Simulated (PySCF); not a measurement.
# Bond dissociation energies of thiazole

Molecule: thiazole, `c1cscn1` (C3H3NS). Optimised structure (Å), atoms numbered from 1:
```
C    -0.6292   -0.7401    0.1715
C    -0.9932    0.5582   -0.0672
S     0.4105    1.5112   -0.3245
C     1.3775    0.0949   -0.0917
N     0.7121   -0.9902    0.1549
H    -1.3300   -1.5539    0.3668
H    -1.9924    0.9889   -0.1030
H     2.4669    0.1494   -0.1559
```

Computed at PBE0-D3(BJ)/def2-TZVP // PBE0-D3(BJ)/def2-SVP with PySCF (density fitting, grid level 2). Zero-point and thermal terms (298.15 K, 1 bar) come from unscaled PBE0-D3(BJ)/def2-SVP harmonic frequencies, with soft modes damped to free rotors in the entropy.

| bond | r / Å | radicals | BDE(298 K) / kJ/mol | BDFE / kJ/mol | D₀ / kJ/mol | Dₑ / kJ/mol |
| --- | --- | --- | --- | --- | --- | --- |
| C4–H | 1.093 | `[c]1nccs1` + H• | 456 | 420 | 450 | 483 |
| C1–H | 1.092 | `[c]1cscn1` + H• | 464 | 429 | 458 | 491 |
| C2–H | 1.089 | `[c]1cncs1` + H• | 486 | 450 | 480 | 512 |

Homolysis to relaxed radicals in the gas phase; the table need not hold every single bond outside rings.

Lowest value: C4–H (456 kJ/mol); strongest: C2–H (486 kJ/mol).

Note: the order of C4–H and C1–H is undecided: the gaps lie inside the method's error (some 10 kJ/mol, one structure a species).

Structures, frequencies and single points took 7.5 min of wall time on 1 thread of Arm Neoverse V1 (shared host), launched as `OMP_NUM_THREADS=1 python redox_run.py task.json out`.
